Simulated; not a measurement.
C₂H₅O, charge +1, singlet, at the geometry of the source list (a state made from the parent by changing its charge); HF/cc-pVDZ.

The program was given this input:
Input:
```yaml
crystal:
  periodic: [false, false, false]
  atoms:
    - {symbol: C, position_ang: [1.12145800, -0.48206800, 0.00000000]}
    - {symbol: C, position_ang: [-0.04672300, 0.47777600, 0.00000000]}
    - {symbol: O, position_ang: [-1.23680600, -0.30935500, 0.00000000]}
    - {symbol: H, position_ang: [-1.99334600, 0.29984000, 0.00000000]}
    - {symbol: H, position_ang: [-0.00416600, 1.12582200, 0.88693300]}
    - {symbol: H, position_ang: [-0.00416600, 1.12582200, -0.88693300]}
    - {symbol: H, position_ang: [1.08187600, -1.11892000, 0.88588100]}
    - {symbol: H, position_ang: [1.08187600, -1.11892000, -0.88588100]}
basis:
  gaussian:
    orbitals: cc-pVDZ
hamiltonian:
  xc: hf
total_charge: 1
```

It wrote (shortened):

```
Functional definition: HF
940 factors; their error is unknown
mean field evaluation 1: about -4161.4336 eV, gradient 4.7e1 eV
mean field evaluation 2: about -4164.5156 eV, gradient 2.8e1 eV
mean field evaluation 4: about -4165.9930 eV, gradient 1.0e0 eV
mean field evaluation 8: about -4165.9981 eV, gradient 5.7e-2 eV
mean field -4166.04897394 eV, -153.0994759428 hartree, gradient 7.1e-6 eV, S^2 0.000000; 0 other end points of the search recorded, 0 dependent functions left out
reference -4166.04897394 eV, -153.0994759428 hartree; 12, 12 occupied and 55, 55 virtual orbitals, 940 factors
Total energy: -4166.04897394 eV, -153.0994759428 hartree
```
